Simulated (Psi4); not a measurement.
# UM06-2X/aug-cc-pVDZ run of AlNH2Cl (SMILES [NH2][Al][Cl])

Aim: the vertical doublet–quartet gap of AlNH2Cl at UM06-2X/aug-cc-pVDZ, from 2 runs. 

The calculation is run with Psi4 1.11.

2 further runs of the same task are left out: 2 set aside as unsound or not needed.

### Step 1. The molecule

AlNH2Cl has 5 atoms, charge 0, and is taken as a doublet. As SMILES, `[NH2][Al][Cl]`. The coordinates come from a PBE0-D4/def2-TZVP relaxation. This is one conformer, not always the lowest.

Bond lengths: N1–Al2 1.765 Å, Al2–Cl3 2.116 Å, N1–H4 1.007 Å, N1–H5 1.009 Å. Angles: N1–Al2–Cl3 116.7°, Al2–N1–H4 124.9°, Al2–N1–H5 124.1°, H4–N1–H5 111.0°.

### Step 2. A single-point energy at UM06-2X/aug-cc-pVDZ

Contents of input.json:

```json
{
 "schema_name": "qcschema_input",
 "schema_version": 1,
 "molecule": {
  "schema_name": "qcschema_molecule",
  "schema_version": 2,
  "symbols": ["N", "Al", "Cl", "H", "H"],
  "geometry": [-1.03821553, 0.87248655, -0.43841646, 0.76080374, -0.55104414, 1.98251168, 3.60370772, -3.11748119, 0.83299128, -2.44454971, 2.12272936, -0.15779213, -0.7872599, 0.53422558, -2.29771799],
  "molecular_charge": 0,
  "molecular_multiplicity": 2,
  "fix_symmetry": "c1",
  "fix_com": true,
  "fix_orientation": true
 },
 "driver": "energy",
 "model": {
  "method": "m06-2x",
  "basis": "aug-cc-pVDZ"
 },
 "keywords": {
  "reference": "uks",
  "puream": true,
  "e_convergence": 1e-09,
  "d_convergence": 1e-08,
  "scf_type": "pk",
  "dft_radial_points": 99,
  "dft_spherical_points": 590,
  "maxiter": 100
 }
}
```

The run is started by

```sh
psi4 --qcschema input.json -n 1 --memory 2200MB
```

stdout (excerpt; [...] marks lines left out):

```text
[...]
  Running in c1 symmetry.
[...]
  Nuclear repulsion =  119.524169408045751
[...]
  Multiplicity = 2
[...]
  Nalpha       = 20
  Nbeta        = 19
[...]
    Number of basis functions: 95
[...]
   @UKS iter   1:  -758.32640882859039   -3.36719e-01   8.18981e-03 ADIIS/DIIS
[...]
   @UKS iter  14:  -758.60478456848614   -1.05729e-11   7.95753e-09 DIIS
[...]
   @S^2 Observed:                7.523482303E-01
[...]
    Orbital Energies [Eh]
    ---------------------
    Alpha Occupied:
       1A   -102.641794     2A    -56.908690     3A    -14.746056
       4A     -9.788387     5A     -7.508228     6A     -7.504248
       7A     -7.504209     8A     -4.419707     9A     -2.920358
      10A     -2.919212    11A     -2.917148    12A     -0.943800
      13A     -0.899569    14A     -0.559361    15A     -0.524365
      16A     -0.445995    17A     -0.389390    18A     -0.386210
      19A     -0.337037    20A     -0.256844
    Alpha Virtual:
      21A     -0.013332    22A     -0.004768    23A      0.004352
      24A      0.012459    25A      0.019220    26A      0.035413
[...]
  @UKS Final Energy:  -758.60478456848614
   => Energetics <=
    Nuclear Repulsion Energy =            119.5241694080457506
    One-Electron Energy =               -1286.4812755785023910
    Two-Electron Energy =                 434.2615758604802636
    DFT Exchange-Correlation Energy =     -25.9092542585096659
    Empirical Dispersion Energy =           0.0000000000000000
    VV10 Nonlocal Energy =                  0.0000000000000000
    Total Energy =                       -758.6047845684861386
[...]
 Multipole Moments:
 ------------------------------------------------------------------------------------
     Multipole            Electronic (a.u.)      Nuclear  (a.u.)        Total (a.u.)
 ------------------------------------------------------------------------------------
 L = 1.  Multiply by 2.5417464519 to convert [e a0] to [Debye]
 Dipole X            :        -61.3580671           60.6541615           -0.7039056
 Dipole Y            :         52.0155059          -51.3963933            0.6191126
 Dipole Z            :        -34.3784368           34.4090783            0.0306414
 Magnitude           :                                                    0.9379352
[...]
```

The result, in JSON:

```text
{
 "driver": "energy",
 "model": {
  "method": "m06-2x",
  "basis": "aug-cc-pVDZ"
 },
 "success": true,
 "return_result": -758.6047845684861,
 "properties": {
  "calcinfo_nbasis": 95,
  "calcinfo_nmo": 95,
  "calcinfo_nalpha": 20,
  "calcinfo_nbeta": 19,
  "calcinfo_natom": 5,
  "nuclear_repulsion_energy": 119.52416940804575,
  "return_energy": -758.6047845684861,
  "scf_one_electron_energy": -1286.4812755785024,
  "scf_two_electron_energy": 434.26157586048026,
  "scf_xc_energy": -25.909254258509666,
  "scf_dipole_moment": [-0.7039055643953631, 0.6191126427168143, 0.030641435841673115],
  "scf_total_energy": -758.6047845684861,
  "scf_iterations": 14
 }
}
```

Run time: 34 s. Hardware: 1 thread of Intel Xeon 6975P-C (Granite Rapids), shared host; peak memory 1.4 GiB.

### Step 3. The quartet

Contents of job.in:

```
memory 2200 MB

molecule {
  0 4
  N     -0.549400     0.461700    -0.232000
  Al     0.402600    -0.291600     1.049100
  Cl     1.907000    -1.649700     0.440800
  H     -1.293600     1.123300    -0.083500
  H     -0.416600     0.282700    -1.215900
  symmetry c1
}

set basis aug-cc-pVDZ
set reference uks
set puream true
set e_convergence 1e-09
set d_convergence 1e-08
set scf_type pk
set dft_radial_points 99
set dft_spherical_points 590
set maxiter 100

energy("m06-2x")
```

The run is started by

```sh
psi4 -n 1 job.in job.out
```

job.out (excerpt; [...] marks lines left out):

```text
[...]
  Running in c1 symmetry.
[...]
  Nuclear repulsion =  119.524169334353630
[...]
  Multiplicity = 4
[...]
  Nalpha       = 21
  Nbeta        = 18
[...]
    Number of basis functions: 95
[...]
   @UKS iter   1:  -758.01730330449686   -2.76137e-02   8.57926e-03 DIIS/ADIIS
[...]
   @UKS iter  18:  -758.40411659613778   -8.18545e-12   6.04965e-09 DIIS
[...]
   @S^2 Observed:                3.757166787E+00
[...]
    Orbital Energies [Eh]
    ---------------------
    Alpha Occupied:
       1A   -102.627333     2A    -56.879662     3A    -14.917797
       4A     -9.773211     5A     -7.492914     6A     -7.489858
       7A     -7.489303     8A     -4.395056     9A     -2.896391
      10A     -2.895488    11A     -2.894547    12A     -1.115532
      13A     -0.885015    14A     -0.703768    15A     -0.642974
      16A     -0.543279    17A     -0.443651    18A     -0.374817
      19A     -0.373404    20A     -0.249762    21A     -0.129984
    Alpha Virtual:
      22A     -0.036600    23A     -0.004359    24A      0.017876
      25A      0.020589    26A      0.023796    27A      0.038883
[...]
  @UKS Final Energy:  -758.40411659613778
   => Energetics <=
    Nuclear Repulsion Energy =            119.5241693343536298
    One-Electron Energy =               -1285.5511355314379216
    Two-Electron Energy =                 433.4882919721103463
    DFT Exchange-Correlation Energy =     -25.8654423711638088
    Empirical Dispersion Energy =           0.0000000000000000
    VV10 Nonlocal Energy =                  0.0000000000000000
    Total Energy =                       -758.4041165961376691
[...]
 Multipole Moments:
 ------------------------------------------------------------------------------------
     Multipole            Electronic (a.u.)      Nuclear  (a.u.)        Total (a.u.)
 ------------------------------------------------------------------------------------
 L = 1.  Multiply by 2.5417464519 to convert [e a0] to [Debye]
 Dipole X            :          2.0849568           -3.7462745           -1.6613177
 Dipole Y            :         -1.7656103            3.1189524            1.3533421
 Dipole Z            :          0.9843205           -2.6086102           -1.6242897
 Magnitude           :                                                    2.6888340
[...]
```

Wall time 44 s (1 thread of Intel Xeon 6975P-C (Granite Rapids), shared host); peak memory 1.4 GiB.

### Step 4. Summary of results

Level: UM06-2X/aug-cc-pVDZ.

| quantity | value |
| --- | --- |
| doublet: total energy | -758.60478 Eh |
| doublet: dipole moment | 2.38 D |
| doublet: HOMO energy (highest over α and β) | -6.99 eV |
| doublet: LUMO energy (lowest over α and β) | -4.60 eV |
| doublet: ⟨S²⟩ | 0.752 |
| quartet: total energy | -758.40412 Eh |
| quartet: dipole moment | 6.83 D |
| quartet: HOMO energy (highest over α and β) | -3.54 eV |
| quartet: ⟨S²⟩ | 3.757 |
| vertical energy of the quartet above the doublet | 5.460 eV |

What this shows: At this shape the quartet lies 5.46 eV (126 kcal/mol) above the doublet.
